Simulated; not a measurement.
Input for the program: U-PBE/cc-pVTZ on CN, 2S+1 = 2, a point of a bond scan (R = 1.046 Å).

Input:
```yaml
crystal:
  periodic: [false, false, false]
  atoms:
    - {symbol: C, position_ang: [-0.00000000, -0.00000000, -0.62580404]}
    - {symbol: N, position_ang: [0.00000000, 0.00000000, 0.42018271]}
basis:
  gaussian:
    orbitals: cc-pVTZ
hamiltonian:
  xc: {name: PBE}
magnetization: {spin_polarized: true, initial_magnetization: 1}
```

Problem. Give the final energy of this run.

Solution. -92.5964 hartree.
